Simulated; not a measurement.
An elementary step

Start structure (BSiH5O, singlet), relaxed at PBE0-D4/def2-TZVP:

B1  (-0.760, -0.463, -0.558)
Si2  (0.478, 0.848, 0.382)
O3  (-0.589, -1.801, -0.513)
H4  (0.171, -2.085, 0.003)
H5  (-1.705, -0.091, -1.198)
H6  (1.577, 0.141, 1.106)
H7  (1.101, 1.783, -0.597)
H8  (-0.273, 1.667, 1.375)
(Å)

The step: BSiH₅O ([OH][BH][SiH3]) → BHO ([BH][O]) + SiH₂ + H₂; bonds formed: Si2–H4, H4–H6; bonds broken: B1–Si2, Si2–H6, O3–H4. Basis: def2-TZVPP and def2-QZVPP; cores frozen in the correlated methods. Extrapolation: Hartree–Fock as exp(−7.88 √X), correlation as X^−2.97. Energies below are by CCSD(T) at an estimated basis limit (MP2 extrapolated from triple and quadruple zeta, plus CCSD(T) − MP2 in triple zeta).

(1) What are the electronic barrier and the energy of the step, from the start structure to the end structure? (To be estimated.)

T1 diagnostic: at most 0.019.

## Answers

(1) The calculation gives: Barrier 59.04 kcal/mol; step energy 54.96 kcal/mol (uphill); reverse barrier, their difference, 4.08 kcal/mol. Barrier and step energy count from the start structure, the reverse barrier from the end structure.

The saddle point: One imaginary mode of 142i cm⁻¹.
```json
{"pair": "Si2–H4", "start (Å)": "2.97", "saddle (Å)": "1.82", "end (Å)": "1.75"}
{"pair": "H4–H6", "start (Å)": "2.85", "saddle (Å)": "0.80", "end (Å)": "0.82"}
{"pair": "B1–Si2", "start (Å)": "2.03", "saddle (Å)": "2.57", "end (Å)": "3.39"}
{"pair": "Si2–H6", "start (Å)": "1.49", "saddle (Å)": "1.82", "end (Å)": "1.81"}
{"pair": "O3–H4", "start (Å)": "0.96", "saddle (Å)": "2.00", "end (Å)": "2.37"}
```

Zero-point energy (harmonic, PBE0-D4): ZPE is 32.60 kcal/mol at the start and 28.60 kcal/mol at the saddle, so the barrier goes from 59.04 to 55.04 kcal/mol.

First-order rate constant out of the start structure at 698 K by transition-state theory, with harmonic vibrational free energies alone and no tunnelling: ΔA‡ = 53.59 kcal/mol, so k = (kB T/h) exp(−ΔA‡/kB T) ≈ 10^-4 s⁻¹ (an order of magnitude at best: rotation, the number of equivalent paths and anharmonicity are left out).

Labels in which every atom is bracketed show which atoms are joined, not bond orders.

For scale, one of the runs: CCSD(T)/def2-TZVPP, 174 basis functions (an equivalent command: `dft run in.yaml --threads 2`). The run took 17 s on 2 CPU threads (shared host), with 1.5 GiB of host memory at its peak.
